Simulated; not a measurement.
## A barrier at the coupled-cluster level

Start structure (C₂H₂F₄, closed shell), relaxed at PBE0-D4/def2-TZVP:

```
atom    x (Å)    y (Å)    z (Å)
  F1  -1.5325  -0.8021  -0.2509
  C2  -0.1896  -0.7150  -0.1791
  H3   0.2485  -1.0261  -1.1329
  F4   0.2379  -1.5351   0.8011
  C5   0.1896   0.7150   0.1791
  F6   1.5325   0.8021   0.2510
  F7  -0.2378   1.5351  -0.8011
  H8  -0.2484   1.0261   1.1330
```

The step: C₂H₂F₄ (FC(F)C(F)F) → C₂HF₃ (FC=C(F)F) + HF; bonds formed: F1–H8; bonds broken: F1–C2, C5–H8. Program: an electronic-structure code. Basis: def2-TZVPP and def2-QZVPP. Cores are frozen in the correlated methods. Extrapolation: Hartree–Fock as exp(−7.88 √X), correlation as X^−2.97. Energies below are by CCSD(T) at an estimated basis limit (MP2 extrapolated from triple and quadruple zeta, plus CCSD(T) − MP2 in triple zeta).

(1) What are the electronic barrier and the energy of the step, from the start structure to the end structure? (Judge from chemistry; the value comes from the calculation.)

The T1 diagnostic stays at or below 0.020.

## Answers

(1) Computed: Barrier 86.49 kcal/mol; step energy 28.68 kcal/mol (uphill); reverse barrier, their difference, 57.81 kcal/mol. Barrier and step energy count from the start structure, the reverse barrier from the end structure.

The saddle point: One imaginary mode of 1897i cm⁻¹.
| pair | start (Å) | saddle (Å) | end (Å) |
| --- | --- | --- | --- |
| F1–H8 | 2.63 | 1.22 | 0.93 |
| F1–C2 | 1.35 | 1.96 | 3.12 |
| C5–H8 | 1.09 | 1.36 | 2.40 |

Zero-point energy (harmonic, PBE0-D4): ZPE is 28.90 kcal/mol at the start and 23.91 kcal/mol at the saddle, so the barrier goes from 86.49 to 81.50 kcal/mol.

First-order rate constant out of the start structure at 898 K by transition-state theory, with harmonic vibrational free energies alone and no tunnelling: ΔA‡ = 80.94 kcal/mol, so k = (kB T/h) exp(−ΔA‡/kB T) ≈ 10^-6 s⁻¹ (an order of magnitude at best: rotation, the number of equivalent paths and anharmonicity are left out).

For scale, one of the runs: CCSD(T)/def2-TZVPP, 214 basis functions, launched by `dft run in.yaml --threads 4 --pin off --events-out ev --progress --plain --max-ram 9574MiB`. The run took 2.8 min on 4 CPU threads of an Arm Neoverse V1 (shared host), with 3.7 GiB of host memory at its peak.
